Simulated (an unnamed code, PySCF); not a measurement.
Wanted: the gas-phase enthalpy of formation of C/C=C/C at 298 K. Reaction (SMILES): C/C=C/C + 2 C (CH4) → C=C (C2H4) [ethene] + 2 CC (C2H6) [ethane]; bond separation energy.

Geometries: B3LYP-D3(BJ)/def2-TZVP minima from the unnamed code. Valence correlation only, unless marked. Open shells are spin-unrestricted. No spin-orbit coupling. No relativistic terms. Basis-set limits of correlation are two-point, X^-3; Hartree-Fock from the larger set. The bracket is a focal-point correction in the basis named. Thermal terms are rigid-rotor harmonic-oscillator values from B3LYP-D3(BJ) frequencies (PySCF) at 298.15 K and 1 atm. 1 Eh = 627.5095 kcal/mol. PBE is always shown; the other two functionals were drawn at random. The atomisation route leaves out scalar relativity and anharmonic zero-point terms, the atoms' spin-orbit terms, and in the frozen-core level the core correlation. Atomic data: G2/97 table in ASE.

Tabulated enthalpies of formation of the partners: C (CH4) -17.8 kcal/mol, ATcT 1.112; C=C (C2H4) 12.6 kcal/mol, ATcT 1.112; CC (C2H6) -20.0 kcal/mol, ATcT 1.112.

```tsv
level	computed ΔH of the reaction (kcal/mol)	ΔHf by atomisation and measured atoms (kcal/mol)
PBE/def2-TZVPD (unnamed code)	11.2	-18.8
PBE0-D4/def2-TZVPD (unnamed code + dftd4)	11.3	-8.9
wB97X-V/def2-TZVPD (unnamed code)	10.3	0.1
RI-MP2/CBS(cc-pVTZ,cc-pVQZ)+[CCSD(T)-MP2]/cc-pVTZ (unnamed code)	10.3	-1.0
```

Task: Derive ΔHf from the reaction at each level, and compare how far the levels part by the two routes.

Result: 
The partners sum to 8.2 kcal/mol (products minus other reactants), so ΔHf = (8.2 - ΔH):
- PBE/def2-TZVPD: -3.0; errors -0.3 by the reaction, -16.1 by atomisation
- PBE0-D4/def2-TZVPD: -3.1; errors -0.4 by the reaction, -6.2 by atomisation
- wB97X-V/def2-TZVPD: -2.1; errors +0.6 by the reaction, +2.8 by atomisation
- RI-MP2/CBS(cc-pVTZ,cc-pVQZ)+[CCSD(T)-MP2]/cc-pVTZ: -2.1; errors +0.6 by the reaction, +1.7 by atomisation
All levels span 1.0 kcal/mol by the reaction and 18.9 by atomisation; without PBE they span 1.0 and 9.0. The errors are against the measured -2.7 kcal/mol (ATcT 1.112).
